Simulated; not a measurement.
Program: an electronic-structure code.

Input:

```yaml
crystal:
  periodic: [false, false, false]
  atoms:
    - { symbol: B, position_ang: [0.142338, -0.412017, 0.155247] }
    - { symbol: H, position_ang: [-0.542211, 0.46096, 0.619823] }
    - { symbol: H, position_ang: [1.251078, -0.141845, -0.216358] }
    - { symbol: H, position_ang: [-0.494949, -0.832942, -0.909826] }
    - { symbol: O, position_ang: [0.117494, -1.683523, 1.033913] }
    - { symbol: Al, position_ang: [-0.805352, -2.46981, -0.352119] }
    - { symbol: H, position_ang: [0.055618, -3.453909, -1.208766] }
    - { symbol: H, position_ang: [-2.334177, -2.603618, -0.029734] }
    - { symbol: H, position_ang: [-0.228538, -1.533896, 1.91052] }
basis:
  gaussian: { orbitals: def2-SVP }
hamiltonian:
  xc: { name: BHLYP }
  dispersion: d4
neb:
  order_check: false
  images: 7
  f_tol: 0.05
  max_iterations: 8
  max_displacement: 0.02
  optimiser: quickmin
  final_atoms:
    - { symbol: B, position_ang: [0.13000324, -0.3008643, -0.60931522] }
    - { symbol: H, position_ang: [-0.03047986, -0.02459283, 2.47861286] }
    - { symbol: H, position_ang: [1.26682511, -0.11250137, -0.96553294] }
    - { symbol: H, position_ang: [-0.55970855, 0.62411512, -0.25776218] }
    - { symbol: O, position_ang: [-0.36995453, -1.53298437, -0.61650185] }
    - { symbol: Al, position_ang: [-0.9979809, -3.10614443, -0.59680886] }
    - { symbol: H, position_ang: [-0.78479064, -3.94917259, 0.70476868] }
    - { symbol: H, position_ang: [-1.74835077, -3.59927177, -1.87873018] }
    - { symbol: H, position_ang: [0.25573789, -0.66918347, 2.74396969] }
  initial_path: idpp
```

Command:

```bash
$ dft run input.yaml --threads 1 --pin off --max-ram 2048MiB --backend cpu --events-out ev --progress --plain --runs-dir out
```

Question: What does the program answer?

Answer: The input was rejected before any iteration.

```
Error: YAML parse error: error: line 24 column 14: unknown variant `quickmin`, expected one of quadratic_models, fire, lbfgs
  --> <input>:24:14
   |
22 |   max_iterations: 8
23 |   max_displacement: 0.02
24 |   optimiser: quickmin
   |              ^ unknown variant `quickmin`, expected one of quadratic_models, fire, lbfgs
25 |   final_atoms:
26 |     - { symbol: B, position_ang: [0.13000324, -0.3008643, -0.60931522] }
```

Run time: the BHLYP-D4/def2-SVP path search behind this (9 atoms in its input) lasted 0.02 s of wall time on one thread of Arm Neoverse V1. The host was shared with other jobs. The program was a development build.
